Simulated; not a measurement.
Geometry optimisation, RKS PBE/def2-mTZVP.

The input (input.yaml):

```yaml
crystal:
  periodic: [false, false, false]
  atoms:
    - { symbol: C, position_ang: [-0.3325, 0.9681, 0.0732] }
    - { symbol: C, position_ang: [0.3092, -0.2257, -0.3808] }
    - { symbol: C, position_ang: [0.00566, -0.86533, -1.59415] }
    - { symbol: "N", position_ang: [0.995, -0.2552, -1.69436] }
    - { symbol: H, position_ang: [-0.9523, 1.4358, -0.7834] }
    - { symbol: H, position_ang: [-1.0686, 0.8371, 0.8905] }
    - { symbol: H, position_ang: [0.3773, 1.7588, 0.396] }
    - { symbol: H, position_ang: [0.85552, -0.76854, 0.42809] }
    - { symbol: H, position_ang: [-0.82436, -1.57629, -1.93772] }
basis:
  gaussian: { orbitals: def2-mTZVP }
hamiltonian:
  xc: pbe
relax:
  f_tol: 0.015
  max_steps: 40
output:
  orbitals: {}
```

Run as:

```bash
$ dft run input.yaml --threads 1 --pin off --max-ram 2048MiB --backend cpu --events-out ev --progress --plain --runs-dir out
```

Problem. Where does it end, and by what steps?

Solution. The forces met the threshold. After 9 steps the energy has fallen by 0.891 eV; H9 moved furthest, 0.17 Å. The start is strongly strained (largest force component 9 eV/Å).

| step | energy less start (eV) | largest force component (eV/Å) | accepted |
| --- | --- | --- | --- |
| 0 | 0.0000 | 9.377 | yes |
| 1 | -0.7143 | 2.407 | yes |
| 2 | -0.8573 | 0.774 | yes |
| 3 | -0.8431 | 0.528 | no |
| 4 | -0.8881 | 0.161 | yes |
| 5 | -0.8872 | 0.133 | no |
| 6 | -0.8903 | 0.016 | yes |
| 7 | -0.8906 | 0.016 | yes |
| 8 | -0.8908 | 0.021 | yes |
| 9 | -0.8910 | 0.011 | yes |

```xyz
9
Properties=species:S:1:pos:R:3
C -0.362 1.048 0.086
C 0.313 -0.226 -0.350
C -0.079 -0.975 -1.532
N 0.953 -0.285 -1.776
H -0.904 1.519 -0.747
H -1.086 0.852 0.894
H 0.374 1.774 0.468
H 0.900 -0.739 0.421
H -0.743 -1.659 -2.066
```

Run time: 26 s on 1 thread of Arm Neoverse V1, on a shared host, peak memory 0.15 GiB.
